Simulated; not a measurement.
Born–Oppenheimer molecular dynamics of CH₆AlF (9 atoms, charge 0, multiplicity 1). It starts from a rough guess of a transition structure, not a stationary point.

Method: UKS PBE-D4/6-31G*.

```yaml
ensemble: NVE (velocity Verlet)
time_step: 0.5 fs
steps_asked: 150
starting_velocities_drawn_for: 300 K
seed: 863973
```

Frames 2.5 fs apart, positions in Å, forces in eV/Å.

Velocities at 45.0 fs (Å/ps):

```
Al -6.33 -4.08 2.02
C -6.85 31.50 -0.33
H 9.24 -25.57 -2.08
H -12.45 -3.30 9.13
H -47.92 66.89 10.19
F 18.80 -17.73 -4.15
H 0.87 15.79 23.28
H -32.57 5.28 12.34
H -20.42 8.92 -24.68
```

```xyz
9
Properties=species:S:1:pos:R:3:forces:R:3 time_fs=45.0 energy_less_start_eV=-1.712 T=2189
Al -0.114 -1.185 0.118 0.93 -0.92 0.02
C -0.250 1.613 -0.102 -1.78 0.41 0.11
H -1.272 -1.410 -1.058 0.61 0.15 0.48
H -0.448 -1.285 1.757 0.17 0.16 -0.85
H 0.747 1.443 -0.401 1.60 -0.45 -0.55
F 1.571 -1.350 -0.303 -1.61 0.33 0.30
H -0.247 2.212 0.817 -0.11 0.22 -0.04
H -0.796 0.681 0.168 -0.14 0.27 -0.03
H -0.832 2.076 -0.938 0.33 -0.16 0.57
9
Properties=species:S:1:pos:R:3:forces:R:3 time_fs=47.5 energy_less_start_eV=-1.409 T=1858
Al -0.128 -1.196 0.123 2.10 -0.91 -0.11
C -0.275 1.692 -0.101 -3.54 -0.51 1.03
H -1.233 -1.469 -1.050 0.35 0.18 0.27
H -0.474 -1.288 1.754 0.18 0.18 -0.79
H 0.708 1.588 -0.402 2.52 -0.90 -0.81
F 1.615 -1.393 -0.313 -2.57 0.48 0.59
H -0.252 2.256 0.866 -0.43 0.14 -0.79
H -0.867 0.717 0.192 1.01 1.23 -0.47
H -0.871 2.095 -0.974 0.38 0.12 1.08
9
Properties=species:S:1:pos:R:3:forces:R:3 time_fs=50.0 energy_less_start_eV=-1.326 T=1765
Al -0.138 -1.210 0.127 3.17 -0.84 -0.36
C -0.315 1.769 -0.096 1.36 -1.16 0.26
H -1.174 -1.518 -1.027 -0.12 0.14 -0.19
H -0.489 -1.281 1.706 0.10 0.19 -0.25
H 0.791 1.683 -0.443 -1.62 -0.55 0.52
F 1.651 -1.436 -0.321 -3.10 0.59 0.78
H -0.281 2.311 0.871 -0.42 0.45 -0.63
H -0.885 0.817 0.191 0.87 0.38 -0.30
H -0.890 2.123 -0.953 -0.23 0.79 0.17
9
Properties=species:S:1:pos:R:3:forces:R:3 time_fs=52.5 energy_less_start_eV=-1.103 T=1521
Al -0.140 -1.225 0.131 3.95 -0.84 -0.90
C -0.350 1.840 -0.089 3.38 -0.15 -0.68
H -1.121 -1.558 -1.016 -0.48 0.09 -0.59
H -0.499 -1.262 1.645 -0.06 0.21 0.57
H 0.795 1.744 -0.458 -2.45 -0.27 0.82
F 1.677 -1.476 -0.326 -3.37 0.68 0.90
H -0.334 2.394 0.842 -0.22 0.81 0.12
H -0.856 0.934 0.175 -0.21 -1.54 0.29
H -0.922 2.196 -0.920 -0.54 1.01 -0.53
9
Properties=species:S:1:pos:R:3:forces:R:3 time_fs=55.0 energy_less_start_eV=-1.294 T=1728
Al -0.134 -1.242 0.133 4.01 -1.00 -1.46
C -0.370 1.911 -0.086 0.22 0.53 -0.72
H -1.095 -1.593 -1.037 -0.41 0.12 -0.48
H -0.512 -1.231 1.615 -0.14 0.23 0.97
H 0.669 1.789 -0.428 0.02 -0.09 0.04
F 1.692 -1.514 -0.329 -3.45 0.75 0.97
H -0.400 2.521 0.816 -0.02 0.34 0.15
H -0.834 0.973 0.173 -0.38 -1.01 0.28
H -0.981 2.323 -0.911 0.16 0.13 0.25
9
Properties=species:S:1:pos:R:3:forces:R:3 time_fs=57.5 energy_less_start_eV=-1.138 T=1561
Al -0.119 -1.261 0.132 3.39 -1.14 -1.42
C -0.390 1.984 -0.086 -4.64 0.35 1.03
H -1.093 -1.620 -1.085 -0.03 0.23 0.02
H -0.532 -1.186 1.639 0.02 0.19 0.42
H 0.556 1.826 -0.401 3.71 -0.21 -1.19
F 1.697 -1.550 -0.328 -3.40 0.78 1.00
H -0.468 2.666 0.797 0.29 -0.62 -0.26
H -0.832 0.959 0.185 0.05 1.12 -0.12
H -1.031 2.459 -0.890 0.61 -0.71 0.52
9
Properties=species:S:1:pos:R:3:forces:R:3 time_fs=60.0 energy_less_start_eV=-1.286 T=1720
Al -0.097 -1.283 0.128 2.64 -1.09 -1.00
C -0.428 2.058 -0.081 -0.21 -0.84 0.27
H -1.092 -1.633 -1.132 0.27 0.31 0.44
H -0.551 -1.129 1.687 0.27 0.08 -0.41
H 0.614 1.857 -0.429 -0.37 0.70 0.16
F 1.690 -1.583 -0.325 -3.20 0.75 0.98
H -0.518 2.778 0.767 0.53 -0.81 0.09
H -0.831 1.002 0.193 -0.07 1.58 -0.14
H -1.050 2.557 -0.845 0.14 -0.67 -0.39
9
Properties=species:S:1:pos:R:3:forces:R:3 time_fs=62.5 energy_less_start_eV=-1.263 T=1697
Al -0.068 -1.307 0.121 1.99 -0.87 -0.58
C -0.468 2.129 -0.075 2.93 -0.58 -0.55
H -1.076 -1.628 -1.154 0.36 0.29 0.57
H -0.554 -1.068 1.712 0.42 -0.04 -0.88
H 0.666 1.927 -0.452 -2.37 0.95 0.80
F 1.674 -1.614 -0.318 -2.77 0.67 0.90
H -0.537 2.845 0.744 0.52 -0.27 0.74
H -0.835 1.131 0.194 -0.61 0.03 0.23
H -1.061 2.618 -0.823 -0.45 -0.19 -1.23
9
Properties=species:S:1:pos:R:3:forces:R:3 time_fs=65.0 energy_less_start_eV=-1.606 T=2074
Al -0.036 -1.333 0.113 1.30 -0.50 -0.22
C -0.495 2.197 -0.072 2.12 1.38 -1.25
H -1.041 -1.606 -1.144 0.20 0.18 0.37
H -0.533 -1.008 1.687 0.44 -0.13 -0.86
H 0.590 2.049 -0.432 -1.32 0.39 0.43
F 1.649 -1.643 -0.308 -1.95 0.51 0.71
H -0.527 2.895 0.761 0.22 0.06 0.55
H -0.876 1.259 0.209 -0.98 -1.62 0.58
H -1.093 2.663 -0.864 -0.03 -0.27 -0.30
9
Properties=species:S:1:pos:R:3:forces:R:3 time_fs=67.5 energy_less_start_eV=-1.709 T=2188
Al 0.000 -1.361 0.104 0.39 -0.03 0.07
C -0.514 2.271 -0.074 -3.34 0.72 0.65
H -0.994 -1.574 -1.113 -0.15 0.02 -0.08
H -0.485 -0.957 1.612 0.31 -0.13 -0.37
H 0.454 2.192 -0.393 3.04 -0.61 -1.03
F 1.618 -1.671 -0.297 -0.57 0.21 0.38
H -0.505 2.946 0.807 -0.26 -0.06 -0.31
H -0.966 1.311 0.252 0.22 0.11 -0.15
H -1.128 2.693 -0.923 0.36 -0.24 0.83
9
Properties=species:S:1:pos:R:3:forces:R:3 time_fs=70.0 energy_less_start_eV=-1.626 T=2095
Al 0.037 -1.388 0.096 -1.10 0.42 0.15
C -0.546 2.349 -0.073 -1.88 -0.71 1.07
H -0.956 -1.540 -1.087 -0.48 -0.11 -0.49
H -0.420 -0.912 1.517 0.06 0.03 0.49
H 0.464 2.304 -0.403 1.31 -0.81 -0.44
F 1.585 -1.697 -0.284 1.50 -0.27 -0.13
H -0.497 2.995 0.838 -0.56 0.08 -0.68
H -1.045 1.364 0.287 1.12 1.07 -0.65
H -1.145 2.712 -0.939 0.03 0.29 0.70
9
Properties=species:S:1:pos:R:3:forces:R:3 time_fs=72.5 energy_less_start_eV=-1.330 T=1771
Al 0.070 -1.414 0.088 -3.49 0.92 0.17
C -0.587 2.423 -0.068 2.44 -1.02 0.21
H -0.945 -1.512 -1.088 -0.45 -0.17 -0.47
H -0.351 -0.866 1.451 -0.14 0.22 1.07
H 0.548 2.368 -0.439 -2.18 -0.57 0.71
F 1.557 -1.725 -0.271 4.05 -0.90 -0.77
H -0.521 3.051 0.832 -0.49 0.55 -0.31
H -1.063 1.472 0.288 0.80 0.12 -0.36
H -1.161 2.749 -0.918 -0.55 0.85 -0.27
```

Of the whole run (75 fs, mean temperature of the second half 1858 K): The conserved energy stayed within 0.32 meV per atom of its start (net change 0.17 meV per atom), so the integration is sound. The system heated up, since it started high on the potential surface and ran downhill. A run of 0.075 ps of so small a system gives no equilibrium averages. The orbitals stay closed-shell, which can raise the energy where a bond breaks towards radicals; this wasn't checked here.

The run took 8.6 min on 1 thread of Intel(R) Xeon(R) Platinum 8259CL CPU @ 2.50GHz (Skylake/Cascade Lake) (shared host), peak memory 0.17 GiB.
